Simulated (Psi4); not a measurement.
**AlH3 (SMILES [AlH3]): levels of theory compared**

We compute a comparison of 4 runs (HF/def2-SVP, PBE0/def2-SVP, MP2/aug-cc-pVTZ) of AlH3. 

The results are computed with Psi4 1.11.

**1. Starting point**

AlH3: 4 atoms, total charge 0, spin state singlet. SMILES: `[AlH3]`. The shape is that of a PBE0-D4/def2-TZVP optimisation.

Bond lengths: Al1–H2 1.586 Å, Al1–H3 1.586 Å, Al1–H4 1.586 Å. Angles: H2–Al1–H3 120.0°, H2–Al1–H4 120.0°, H3–Al1–H4 120.0°.

**2. Energy and gradient at HF/def2-SVP (run 1)**

Input file input.inp:

```
memory 1.6 GB

molecule system {
  Al     0.013700    -0.014800    -0.005100
  H      0.633200     0.670900     1.283600
  H     -1.340800    -0.832000     0.105100
  H      0.749400     0.115700    -1.403900
  symmetry c1
  no_reorient
  no_com
}

set basis def2-SVP
set puream true
set e_convergence 1e-09
set d_convergence 1e-08
set scf_type pk

E, wfn = gradient('hf', return_wfn=True)
oeprop(wfn, 'LOWDIN_CHARGES', 'WIBERG_LOWDIN_INDICES', 'MAYER_INDICES', title='HF')
print_variables()
```

Command:

```console
$ psi4 -i input.inp -o input.out -n 1
```

input.out:

```text
[...]
  Running in c1 symmetry.
[...]
  Nuclear repulsion =   13.592190814956911
[...]
  Multiplicity = 1
[...]
  Nalpha       = 8
  Nbeta        = 8
[...]
    Number of basis functions: 33
[...]
   @RHF iter   1:  -243.55171392602438   -6.27816e-01   1.77120e-03 ADIIS/DIIS
[...]
   @RHF iter   7:  -243.55586712247759   -2.68869e-11   6.75648e-09 DIIS
[...]
  @RHF Final Energy:  -243.55586712247759
   => Energetics <=
    Nuclear Repulsion Energy =             13.5921908149569113
    One-Electron Energy =                -365.5030153122891647
    Two-Electron Energy =                 108.3549573748546777
    Total Energy =                       -243.5558671224775935
[...]
 Multipole Moments:
 ------------------------------------------------------------------------------------
     Multipole            Electronic (a.u.)      Nuclear  (a.u.)        Total (a.u.)
 ------------------------------------------------------------------------------------
 L = 1.  Multiply by 2.5417464519 to convert [e a0] to [Debye]
 Dipole X            :         -0.4160895            0.4155508           -0.0005387
 Dipole Y            :          0.4501384           -0.4493769            0.0007615
 Dipole Z            :          0.1539448           -0.1540127           -0.0000679
 Magnitude           :                                                    0.0009353
[...]
  -Total Gradient:
     Atom            X                  Y                   Z
    ------   -----------------  -----------------  -----------------
       1       -0.000039220438     0.000034522217     0.000010159955
       2        0.000686497011     0.000737782979     0.001411941854
       3       -0.001467409629    -0.000903288628     0.000120887781
       4        0.000820133056     0.000130983433    -0.001542989589
[...]
```

Run time: 1.9 s. Hardware: 1 thread of AMD EPYC 7B13 (Zen 3), shared host; peak memory 0.19 GiB.

**3. Energy and forces at PBE0/def2-SVP (run 2)**

Input file job.dat:

```
memory 1600 mb

molecule {
  0 1
  Al     0.013700    -0.014800    -0.005100
  H      0.633200     0.670900     1.283600
  H     -1.340800    -0.832000     0.105100
  H      0.749400     0.115700    -1.403900
  units angstrom
  symmetry c1
}

set basis def2-SVP
set reference rks
set puream true
set e_convergence 1e-09
set d_convergence 1e-08
set scf_type pk
set dft_radial_points 99
set dft_spherical_points 590

E, wfn = gradient("pbe0", return_wfn=True)
oeprop(wfn, "QUADRUPOLE", "WIBERG_LOWDIN_INDICES", "DIPOLE")
```

Command:

```console
$ psi4 -i job.dat -o job.out -n 1
```

job.out:

```text
[...]
  Running in c1 symmetry.
[...]
  Nuclear repulsion =   13.592190814956911
[...]
  Multiplicity = 1
[...]
  Nalpha       = 8
  Nbeta        = 8
[...]
    Number of basis functions: 33
[...]
   @RKS iter   1:  -243.97681700587202   -4.21518e-01   3.85078e-03 ADIIS/DIIS
[...]
   @RKS iter   6:  -243.99205941975720   -9.62928e-11   8.29890e-09 DIIS
[...]
    Orbital Energies [Eh]
    ---------------------
    Doubly Occupied:
       1A    -56.146318     2A     -4.184759     3A     -2.722671
       4A     -2.713335     5A     -2.713335     6A     -0.432431
       7A     -0.314740     8A     -0.314729
[...]
  @RKS Final Energy:  -243.99205941975720
   => Energetics <=
    Nuclear Repulsion Energy =             13.5921908149569113
    One-Electron Energy =                -365.5795038782384836
    Two-Electron Energy =                 122.8070552817460168
    DFT Exchange-Correlation Energy =     -14.8118016382216382
    Empirical Dispersion Energy =           0.0000000000000000
    VV10 Nonlocal Energy =                  0.0000000000000000
    Total Energy =                       -243.9920594197571972
[...]
  -Total Gradient:
     Atom            X                  Y                   Z
    ------   -----------------  -----------------  -----------------
       1       -0.000034387240     0.000027780917     0.000010739377
       2       -0.000458232136    -0.000526496097    -0.000967723176
       3        0.001032059885     0.000607045423    -0.000082672453
       4       -0.000539621624    -0.000108481394     0.001039486555
[...]
```

It took 5.1 s on 1 thread of AMD EPYC 7B13 (Zen 3), shared host; peak memory 0.43 GiB.

Run 3 isn't shown in full; the table further down has it.

**4. The energy at MP2/aug-cc-pVTZ (density fitting, density fitting for correlation) (run 4)**

Input file run.py:

```python
import psi4

psi4.set_memory('1600 MB')
psi4.set_num_threads(1)
psi4.core.set_output_file('psi4.out', False)

geom = psi4.geometry("""
0 1
Al     0.013700    -0.014800    -0.005100
H      0.633200     0.670900     1.283600
H     -1.340800    -0.832000     0.105100
H      0.749400     0.115700    -1.403900
units angstrom
""")

psi4.set_options({
    'reference': 'rhf',
    'freeze_core': True,
    'mp2_type': 'df',
})

E = psi4.energy('mp2/aug-cc-pVTZ')
print('E =', round(E, 9))
```

Command:

```console
$ python run.py
```

psi4.out:

```text
[...]
  Running in c1 symmetry.
[...]
  Nuclear repulsion =   13.592190814956911
[...]
  Multiplicity = 1
[...]
  Nalpha       = 8
  Nbeta        = 8
[...]
    Number of basis functions: 119
[...]
   @DF-RHF iter   1:  -243.63689568269382   -6.32061e-01   8.77495e-04 ADIIS/DIIS
[...]
   @DF-RHF iter   7:  -243.64443978225734   -2.50424e-10   9.40383e-09 DIIS
[...]
    Orbital Energies [Eh]
    ---------------------
    Doubly Occupied:
       1A    -58.476692     2A     -4.892110     3A     -3.207150
       4A     -3.204564     5A     -3.204563     6A     -0.569169
       7A     -0.431460     8A     -0.431446
[...]
  @DF-RHF Final Energy:  -243.64443978225734
   => Energetics <=
    Nuclear Repulsion Energy =             13.5921908149569113
    One-Electron Energy =                -365.6389529354726733
    Two-Electron Energy =                 108.4023223382584575
    Total Energy =                       -243.6444397822573364
[...]
 Multipole Moments:
 ------------------------------------------------------------------------------------
     Multipole            Electronic (a.u.)      Nuclear  (a.u.)        Total (a.u.)
 ------------------------------------------------------------------------------------
 L = 1.  Multiply by 2.5417464519 to convert [e a0] to [Debye]
 Dipole X            :         -0.0010982            0.0006119           -0.0004863
 Dipole Y            :          0.0015526           -0.0008742            0.0006785
 Dipole Z            :         -0.0001400            0.0000874           -0.0000525
 Magnitude           :                                                    0.0008364
[...]
```

Standard output:

```text
E = -243.74025013
```

Wall time 2.8 s (1 thread of AMD EPYC 7B13 (Zen 3), shared host); peak memory 0.3 GiB.

**5. The series**

```tsv
run	level	integration grid	task	energy (Eh)	HOMO energy (eV)	LUMO energy (eV)	HOMO–LUMO gap (eV)	wall time
1	HF/def2-SVP	–	gradient	-243.555867	-11.75	1.00	12.75	1.9 s
2	PBE0/def2-SVP	99 radial × 590 angular	gradient	-243.992059	-8.56	-1.74	6.82	5.1 s
3	MP2/aug-cc-pVTZ (ZORA, density fitting, density fitting for correlation)	–	energy	-244.401684	-11.74	0.38	12.12	29 s
4	MP2/aug-cc-pVTZ (density fitting, density fitting for correlation)	–	energy	-243.740250	-11.74	0.38	12.12	2.8 s
```

**6. Results**

| quantity | value |
| --- | --- |
| run 4: total energy | -243.74025 Eh |
| run 4: HOMO energy (Hartree–Fock orbitals) | -11.74 eV |
| run 4: LUMO energy (Hartree–Fock orbitals) | 0.38 eV |
| run 4: HOMO–LUMO gap (Hartree–Fock orbitals) | 12.12 eV |
| run 4: correlation energy (5 core orbitals frozen) | -95.8 mEh |

What this shows: Some runs of one species differ in core potentials or relativity; totals across that change don't compare. All runs together took 38 s, the longest 29 s.
